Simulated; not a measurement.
We consider 1T (CdI2-type) VSe₂ (undistorted form, which takes a superstructure on cooling), described by PBE-D4 (PAW).

Settings: plane-wave cutoff 500 eV, scalar-relativistic PAW data made under PBE.

Computed at the level's own relaxed cell.

### Question
What does this level give for the volume per atom, lattice constant a and c axis length?

### Answer

- volume per atom: 19.09 Å³/atom
- lattice constant a: 3.299 Å
- c axis length: 6.079 Å

Computed values are for the static lattice.

It cost very roughly 2.1 core-minutes of CPU time.

The program is a code for electronic structure.
